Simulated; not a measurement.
CH, SMILES `[CH+]` (charge 1, multiplicity 1).

Cartesian coordinates (Å):
```xyz
2

C      0.5688     0.0000     0.0000
H     -0.5688     0.0000     0.0000
```
Charge +1, spin multiplicity 1.

Frozen-core energies in 6-31g from the program at a geometry from B3LYP-D3(BJ)/def2-TZVP; the HF reference has <S^2> = 0.00 and the T1 diagnostic is 0.012.

```csv
level,energy (Ha)
HF,-37.88119
MP2,-37.92494
CCSD,-37.95218
```

Estimate the energies of CCSD(T), CCSDT, CCSDT(Q) and full CI, and give each level's error against full CI.


| level | energy (Ha) | error against full CI (mHa) |
|---|---|---|
| MP2 | -37.92494 | 28.24 |
| CCSD | -37.95218 | 1.00 |
| CCSD(T) | -37.95288 | 0.30 |
| CCSDT | -37.95310 | 0.08 |
| CCSDT(Q) | -37.95315 | 0.03 |
| full CI | -37.95318 | 0.00 |
